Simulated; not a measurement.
in.yaml

```yaml
crystal:
  periodic: [false, false, false]
  atoms:
    - {symbol: Al, position_ang: [0.000000, 0.000000, 1.587667]}
    - {symbol: N, position_ang: [0.000000, 0.000000, -0.204933]}
    - {symbol: C, position_ang: [0.000000, 0.000000, -1.382733]}
basis:
  gaussian: {orbitals: cc-pVDZ}
total_charge: 1
magnetization: {spin_polarized: false, initial_magnetization: 1}
correlation: {method: bccd_t, electrons: outside_noble_gas}
```

```sh
$ dft run in.yaml --threads 1 --pin off --events-out ev --progress --plain --max-ram 2393MiB
```

Log:

```
453 factors; integrals over basis functions are off by at most 9.7e-4 eV
mean field evaluation 1: about -9080.5906 eV, gradient 4.9e1 eV
mean field evaluation 2: about -9080.5932 eV, gradient 4.9e1 eV
mean field evaluation 4: about -9086.6645 eV, gradient 4.3e0 eV
mean field evaluation 8: about -9086.8176 eV, gradient 8.8e-2 eV
mean field evaluation 16: about -9086.7984 eV, gradient 1.4e0 eV
mean field evaluation 32: about -9083.5362 eV, gradient 1.5e0 eV
mean field evaluation 64: about -9083.5470 eV, gradient 1.5e-2 eV
mean field -9086.81768297 eV, -333.9343905829 hartree, gradient 1.4e-6 eV, S^2 0.750000; 2 other end points of the search recorded, 0 dependent functions left out
mean field evaluation 96: about -9086.8032 eV, gradient 1.3e0 eV
mean field evaluation 128: about -9085.1023 eV, gradient 2.2e0 eV
determinant -9086.81768297 eV, -333.9343905829 hartree, with singles and doubles -9094.64461734 eV, -334.2220251158 hartree
determinant -9083.54696113 eV, -333.8141937722 hartree, with singles and doubles -9091.22487370 eV, -334.0963518548 hartree
7 core orbitals not correlated: weight in the atoms' cores, before any rotation towards them, 1.000 or more for the frozen orbitals, at most 0.000 for the correlated occupied ones
reference -9086.81768297 eV, -333.9343905829 hartree; 6, 5 occupied and 33, 34 virtual orbitals, 453 factors
second order -7.40862956 eV of doubles, -0.00742828 eV of singles
cycle   1  -7.79738536 eV  change    3.0e-2 eV  update   1.3e-2
cycle   2  -7.80674011 eV  change   -9.4e-3 eV  update   5.1e-3
cycle   3  -7.80702163 eV  change   -2.8e-4 eV  update   3.9e-3
cycle   4  -7.80227707 eV  change    4.7e-3 eV  update   2.7e-3
cycle   5  -7.80433350 eV  change   -2.1e-3 eV  update   1.6e-3
cycle   6  -7.80464852 eV  change   -3.2e-4 eV  update   5.4e-4
cycle   7  -7.80457946 eV  change    6.9e-5 eV  update   1.8e-4
cycle   8  -7.80466480 eV  change   -8.5e-5 eV  update   6.7e-5
cycle   9  -7.80466398 eV  change    8.2e-7 eV  update   3.7e-5
cycle  10  -7.80464903 eV  change    1.5e-5 eV  update   1.6e-5
cycle  11  -7.80464752 eV  change    1.5e-6 eV  update   6.8e-6
perturbative correction -0.41024407 eV, -0.0150761915 hartree
Total energy: -9095.03257455 eV, -334.2362822804 hartree
```

For the same geometry and basis UCCSDT(Q) lies 63.4 meV lower.

Ran on 1 thread of Arm Neoverse V1, shared host: 3 s wall, 0.13 GiB peak host memory.
